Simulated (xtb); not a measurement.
xtb input:

```bash
xtb mol.xyz --gfn 2 --ohess tight --chrg -1 --uhf 0
```
mol.xyz:
```
3

N      0.03128441     0.29165774     0.22802420
H      0.83804687    -0.11735614    -0.12612581
H     -0.82094540    -0.16893963    -0.15857026
```

Question: Which total energy does the run end on?

Answer: -4.00318 Eh (GFN2-xTB).

Whether it binds its extra electron was not tested at this geometry.
